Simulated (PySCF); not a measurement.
**EPR parameters of C4H6NO**

C4H6NO (doublet state).
Geometry (GFN2-xTB, Å), atoms numbered from 1 in this order:
```
atom  x, y, z in Å
O1    -0.8994    2.2036   -0.8212
C2    -0.4132    1.1685   -0.4143
C3    -1.0572   -0.2072   -0.3199
C4     0.0237   -1.1273    0.2658
C5     1.1865   -0.2217    0.4624
N6     0.8633    1.0375    0.0583
H7    -1.9440   -0.1446    0.3110
H8    -1.3834   -0.5185   -1.3123
H9     0.2679   -1.9539   -0.4106
H10   -0.2951   -1.5833    1.2096
H11    2.1516   -0.4730    0.8460
H12    1.5004    1.8193    0.0992
```

The hyperfine couplings belong to this conformer and change with its torsions.

Identity: `O=C1CC[CH]N1` [radical].

Method used: PySCF, UKS B3LYP, pcH-1 on C H N O, non-relativistic, mean-field spin-orbit, GIAO. Isolated species at its GFN2-xTB geometry, gas phase. Couplings are sensitive to structure, and on GFN2-xTB geometries they can be far from those on DFT ones. The SCF solution wasn't tested for stability.

```json
{"g1, g2, g3": "2.00214, 2.00313, 2.00389", "g_iso": "2.00305", "Form of g": "rhombic: the two nearest values differ by 44 % of g3 − g1", "⟨S²⟩": "0.7546 (exact 0.7500)", "α and β electrons": "23, 22", "HOMO–LUMO gap, α and β orbitals": "4.74, 5.93 eV", "Basis functions": "210"}
```

Isotropic coupling and dipolar principal values T1 to T3, in mT; ρ(0) is the spin density at the nucleus (MHz turned into mT with g_iso):

```
atom  isotope  a_iso     T1     T2    T3  Mulliken spin population  ρ(0) (bohr⁻³)
  O1      17O  -0.27  -1.14   0.57  0.57                      0.09         0.0127
  C2      13C  -0.10  -0.21  -0.06  0.27                      0.04        -0.0025
  C3      13C  -0.07  -0.03  -0.03  0.06                      0.00        -0.0018
  C4      13C  -1.04  -0.06   0.01  0.05                     -0.07        -0.0258
  C5      13C   2.73  -2.63  -2.60  5.24                      0.87         0.0680
  N6      14N  -0.07  -0.22  -0.19  0.41                      0.04        -0.0063
  H7       1H   0.25  -0.08  -0.04  0.12                      0.00         0.0016
  H8       1H   0.25  -0.08  -0.04  0.12                      0.00         0.0016
  H9       1H   3.28  -0.16  -0.13  0.29                      0.03         0.0206
 H10       1H   3.28  -0.16  -0.13  0.29                      0.03         0.0206
 H11       1H  -2.21  -1.29   0.05  1.24                     -0.04        -0.0138
 H12       1H  -0.32  -0.26  -0.17  0.43                      0.00        -0.0020
```

The largest Mulliken spin populations are on C5 (+0.87), O1 (+0.09) and C4 (-0.07). No atom but C5 exceeds +0.15. The positive populations add up to 1.12 and the negative ones to -0.12, together 2S = 1. The angles at C5 add up to 360.0°, so it is planar; its axial dipolar tensor and the negative coupling of its proton fit spin in a p orbital normal to that plane.

Axes: g3 points within 6° of the C5–H11 bond.

Under fast tumbling the dipolar parts average out, and these isotropic splittings remain: 2 × 1H (H9/H10, I = 1/2, 3 lines) with 3.28 mT, 1 × 1H (H11, I = 1/2, 2 lines) with 2.21 mT, 1 × 1H (H12, I = 1/2, 2 lines) with 0.32 mT, 2 × 1H (H7/H8, I = 1/2, 3 lines) with 0.25 mT and 1 × 14N (N6, I = 1, 3 lines) with 0.07 mT.

Nuclei that the bonding pattern makes equivalent are averaged, as if the motion that swaps them (rotation, inversion, ring flip) were fast.

The 17O coupling of O1 (-7.7 MHz) shows only in satellite lines or after enrichment, since that isotope makes up about 0.038 % of natural oxygen.

The 13C coupling of C5 (76.5 MHz) shows only in satellite lines or after enrichment, since that isotope makes up about 1.07 % of natural carbon.

β density exceeds α density at some nuclei, such as C4 (-0.0258), H11 (-0.0138) and N6 (-0.0063), spin density in bohr⁻³. In a single determinant that takes different orbitals for the two spins, that is spin polarisation.

Cost: the PySCF run behind this (12 atoms in its input) took 27 s (wall time) on one thread of Arm Neoverse V2, with a peak memory of 0.83 GiB. The host was shared with other jobs.
